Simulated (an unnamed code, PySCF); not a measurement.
Smallest direct gap on the k points sampled of rock-salt LiCl at several levels of theory

No measured value is used here.

```
level (code)                     value (eV)
-----------------------------  ------------
LDA (unnamed code)                              …
PBE (unnamed code)                              …
r²SCAN (unnamed code)                        7.19
B3LYP (VWN-RPA form) (unnamed code)             …
PBE0 (unnamed code)                          8.41
Hartree–Fock (unnamed code)                 15.19
evGW@PBE (PySCF)                 9.94 ± 0.1
G0W0@r²SCAN (unnamed code)           9.44 ± 0.003
QSGW@PBE (PySCF)                10.13 ± 0.2
```

Question: Some entries are withheld; supply them.

Answer: 
- LDA (unnamed code), value (eV): 5.95
- PBE (unnamed code), value (eV): 6.29
- B3LYP (VWN-RPA form) (unnamed code), value (eV): 8.11

Computed values are for a static lattice.  A ± on a computed value is a rough bar: the spread of its extrapolation, a floor set from checks against published values, or a statistical error. Values are at the measured cell. Cutoffs and k meshes differ between the levels. The unnamed code's density-functional and Hartree–Fock values are scalar-relativistic unless marked +SOC, with PAW data made under PBE.
